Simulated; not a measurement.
The gradient vanishes at this geometry of AlH3, reached from a start meant as AlH3 (point group Cs).

```xyz
4

Al    -0.5186    -0.3693     0.6425
H      0.9311    -0.3168     1.3227
H     -0.2921     0.7332    -0.8282
H     -0.1204    -0.0470    -1.1371
```
Charge 0, spin multiplicity 3.

**Question.** A frequency calculation with PBE/def2-TZVP, unrestricted as run follows. What does it show?

**Answer.** Minimum. Harmonic wavenumbers (cm⁻¹): 516, 762, 772, 1230, 1811, 2692. The triplet has not kept the three Al–H bonds of the start: two hydrogens have paired, giving AlH with an H2 unit bound side-on. At this level it lies 58.1 kcal/mol above the trigonal planar (D3h) AlH3 found at multiplicity 1. At this point <S²> = 2.00.
